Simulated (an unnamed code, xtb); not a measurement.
## Relative energy of two isomers of C4H7O−

Structure X: `C=C[C@H](C)[O-]`, a singlet. Structure Y: `C/C=C(/C)[O-]`, a singlet. Both are isolated ions in the gas phase, relaxed with PBE-D3(BJ)/def2-SVPD, each in the lowest conformer that the search found.

X (Å):

```xyz
12

C    -2.4297    1.2634    0.1457
C    -1.2451    0.9001   -0.3961
C    -0.3753   -0.2895    0.0047
C     1.0396    0.2189    0.4281
O    -0.3496   -1.1749   -1.0116
H    -3.0638    2.0534   -0.2909
H    -2.8207    0.7449    1.0381
H    -0.8855    1.4084   -1.3122
H    -0.8397   -0.6918    0.9757
H     1.0058    0.9256    1.2902
H     1.5220    0.7216   -0.4378
H     1.6618   -0.6593    0.6991
```

Y (Å):

```xyz
12

C    -2.4778    0.8940    0.0171
C    -1.1649    0.2828    0.4119
C     0.0280    0.6221   -0.2306
C     1.3134   -0.0713    0.2615
O     0.1763    1.4581   -1.1983
H    -2.9803    1.4669    0.8373
H    -3.2370    0.1538   -0.3427
H    -2.2897    1.6046   -0.8149
H    -1.1449   -0.4547    1.2324
H     2.0456    0.6964    0.5933
H     1.7867   -0.6179   -0.5827
H     1.1352   -0.7829    1.0960
```

Quicker runs give these differences E(Y) − E(X): GFN2-xTB −1.075 eV; HF/STO-3G −2.116 eV (at GFN2-xTB geometries); r2SCAN-D4/def2-SVPD −1.086 eV (at GFN2-xTB geometries).

Estimate E(Y) − E(X) at the level CCSD(T)/def2-SVPD + ΔMP2/def2-TZVPPD.

Calculated at CCSD(T)/def2-SVPD + ΔMP2/def2-TZVPPD: E(Y) − E(X) = −0.955 eV, so structure Y lies lower.

Level by level:

| level | geometry | E(Y) − E(X) (eV) | departure from the last row (eV) | job, with rough time for the two |
| --- | --- | --- | --- | --- |
| GFN2-xTB | GFN2-xTB | −1.075 | −0.120 | optimisation |
| HF/STO-3G | GFN2-xTB | −2.116 | −1.161 | single point, 0.2 s |
| r2SCAN-D4/def2-SVPD | GFN2-xTB | −1.086 | −0.131 | single point, 3.3 s |
| PBE-D3(BJ)/def2-SVPD | PBE-D3(BJ)/def2-SVPD | −1.024 | −0.069 | optimisation, 16 s |
| HF/def2-SVPD | PBE-D3(BJ)/def2-SVPD | −1.057 | −0.102 | part of the CCSD(T) run |
| MP2/def2-SVPD | PBE-D3(BJ)/def2-SVPD | −1.035 | −0.080 | part of the CCSD(T) run |
| CCSD(T)/def2-SVPD | PBE-D3(BJ)/def2-SVPD | −0.962 | −0.007 | single point |
| CCSD(T)/def2-SVPD + ΔMP2/def2-TZVPPD | PBE-D3(BJ)/def2-SVPD | −0.955 |  | single point, 64 s |

As drawn, both hold the same kinds of bond in the same numbers. Structure X has 1 methyl group, Y 2.

None of the levels shown reverses the order. The largest departure from CCSD(T)/def2-SVPD + ΔMP2/def2-TZVPPD is that of HF/STO-3G, 1.161 eV. The last row adds to CCSD(T) the change of the MP2 difference between the two basis sets, here +0.007 eV.

With thermal terms from frequencies at re-optimised GFN2-xTB minima (ideal gas, soft modes damped towards free rotors, one conformer each, 298.15 K, 1 atm): on the last row, ΔE + ΔZPE = −0.921, ΔH = −0.911, ΔG = −0.938 eV.

The correlated steps freeze 5 core orbitals. Mirror images aren't counted in ΔG. Codes used: unnamed code, xtb 6.7.1; the last row on 4 threads of Arm Neoverse V1 on a shared host.
